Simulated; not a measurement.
in.yaml

```yaml
crystal:
  periodic: [false, false, false]
  atoms:
    - {symbol: Al, position_ang: [0.000000, 0.000000, 2.516334]}
    - {symbol: O, position_ang: [0.000000, 0.000000, -0.424035]}
    - {symbol: H, position_ang: [0.000000, 0.000000, -2.092299]}
basis:
  gaussian: {orbitals: 6-31G, point_charges: [{charge: 0.50, position_ang: [3.269, -0.244, -0.561]}]}
correlation: {active_space: {ras: {orbitals: [5, 0, 13], electrons: 30, max_holes: 2, max_particles: 2}, fixed_orbitals: true}}
scf: {lower_state_search: full}
```

```sh
$ dft run in.yaml --threads 1 --pin off --events-out ev --progress --plain --max-ram 2393MiB
```

(1) One thing in this input was set wrong on purpose, beside settings that are merely unusual. What is the gravest fault, and what does the program do?

Results:

(1) Electron count of the space is wrong. How the run ends: stopped by an error.
```
245 factors; integrals over basis functions are off by at most 3.1e-4 eV
mean field evaluation 1: about -8619.9971 eV, gradient 5.4e1 eV
mean field evaluation 2: about -8619.9974 eV, gradient 5.4e1 eV
mean field evaluation 4: about -8626.3378 eV, gradient 2.2e1 eV
mean field evaluation 8: about -8628.0919 eV, gradient 2.8e-1 eV
mean field evaluation 16: about -8623.2332 eV, gradient 1.2e1 eV
mean field -8628.09405391 eV, -317.0766081490 hartree, gradient 1.7e-6 eV, S^2 0.000000; 2 other end points of the search recorded, 0 dependent functions left out
reference -8628.09405391 eV, -317.0766081490 hartree; 11, 11 occupied and 13, 13 virtual orbitals, 245 factors
Error: 30 electrons in 18 orbitals form no window around the highest filled level of the reference
```

Run time: the calculation behind this (3 atoms in its input) lasted 0.21 s of wall time on one thread of AMD EPYC 7R43. The host was shared with other jobs. The program was a development build.
